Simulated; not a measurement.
Job for the program: R-wB97X-V/def2-TZVPPD on SiH4 (SMILES [SiH4]). Files ending in .json are basis or fitting sets from the Basis Set Exchange.

Input:
```yaml
crystal:
  periodic: [false, false, false]
  atoms:
    - {symbol: Si, position_ang: [0.16230435, 0.04041109, 3.90100407]}
    - {symbol: H, position_ang: [1.56629797, -0.40116955, 3.74879635]}
    - {symbol: H, position_ang: [-0.71063668, -0.79061875, 3.04118753]}
    - {symbol: H, position_ang: [0.04049443, 1.45872475, 3.49779675]}
    - {symbol: H, position_ang: [-0.25490484, -0.11130408, 5.31357491]}
basis:
  gaussian:
    orbitals: def2-TZVPPD.json
hamiltonian:
  xc: {name: wB97X-V}
scf: {lower_state_search: off}
```

The head of its log:

```
Functional definition: wB97X-V
[...]
these checks for a lower state are left out or cut short: stability, starts, cluster_reference, orbital_swaps, neighbouring_geometries, increment
integrals: 0.04 GiB planned
551 factors; their error is unknown
integrals: 0.07 GiB planned
174 factors; integrals over basis functions are off by at most 1.2e-5 eV
mean field: 0.40 GiB planned
mean field evaluation 1: about -7941.2011 eV, gradient 5.9e0 eV
mean field evaluation 2: about -7941.3626 eV, gradient 1.4e0 eV
```

Give the final energy of this run.

-291.8405 hartree.
